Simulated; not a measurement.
# A-type hexagonal La₂O₃: smallest direct gap on the k points sampled by level of theory

No measured gap is used here.

```tsv
level (code)	value (eV)	cell (Å³/atom)
LDA+SOC	3.81	16.43
BLYP	4.04	17.33
PBE+SOC	3.95	16.64
PBEsol+SOC	3.85	16.43
PBE-D3(BJ)	3.97	16.26
r²SCAN-D4	___	16.30
dielectric-dependent PBEsol hybrid	___	15.96
HSE06+SOC	___	16.43
Hartree–Fock	13.18	16.43
```

Question: What belongs in the gaps?

Answer: 
- r²SCAN-D4, value (eV): 4.34
- dielectric-dependent PBEsol hybrid, value (eV): 5.65
- HSE06+SOC, value (eV): 5.40

At these levels the smallest gap is indirect and lower: LDA+SOC 3.69, BLYP 3.86, PBE+SOC 3.82, PBEsol+SOC 3.73, PBE-D3(BJ) 3.85, r²SCAN-D4 4.23, dielectric-dependent PBEsol hybrid 5.55, HSE06+SOC 5.24, Hartree–Fock 13.04 eV. Computed values are for a static lattice. Levels without +SOC have no spin–orbit coupling; where heavier elements are present it shifts gaps, mostly down, and can invert bands.  The dielectric-dependent PBEsol hybrid took an exact-exchange fraction of 0.205 (1/ε∞ as computed). Values are at the level's own equilibrium cell; LDA+SOC at the measured cell (atoms relaxed with PBEsol); PBEsol+SOC at the measured cell (atoms relaxed with PBEsol); dielectric-dependent PBEsol hybrid at the PBEsol cell; HSE06+SOC at the measured cell (atoms relaxed with PBEsol); Hartree–Fock at the measured cell (atoms relaxed with PBEsol). Cutoffs and k meshes differ between the levels. The program's density-functional and Hartree–Fock values are scalar-relativistic unless marked +SOC, with PAW data made under PBE.
